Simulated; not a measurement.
Input:

Input:
```yaml
crystal:
  periodic: [false, false, false]
  atoms:
    - {symbol: O, position_ang: [0.24397327, 1.29816191, 0.28691816]}
    - {symbol: C, position_ang: [0.00564102, 0.12351485, 0.02760402]}
    - {symbol: N, position_ang: [1.00713546, -0.77109991, -0.25934767]}
    - {symbol: C, position_ang: [-1.34933143, -0.39570472, -0.01723319]}
    - {symbol: H, position_ang: [0.83263926, -1.75687301, -0.33347649]}
    - {symbol: H, position_ang: [-1.57262671, -1.42566528, -0.26145349]}
    - {symbol: H, position_ang: [-2.15610169, 0.28717211, 0.19841180]}
    - {symbol: H, position_ang: [1.95649730, -0.45909057, -0.14561854]}
basis:
  gaussian:
    orbitals: cc-pVDZ
magnetization: {spin_polarized: true, initial_magnetization: 1}
correlation: {method: ccsd_t, electrons: outside_noble_gas}
```

What final total energy does it print?

-208.00921 Eh (CCSD(T)/cc-pVDZ). The basis has 76 functions.

It need not be the lowest isomer of its formula.
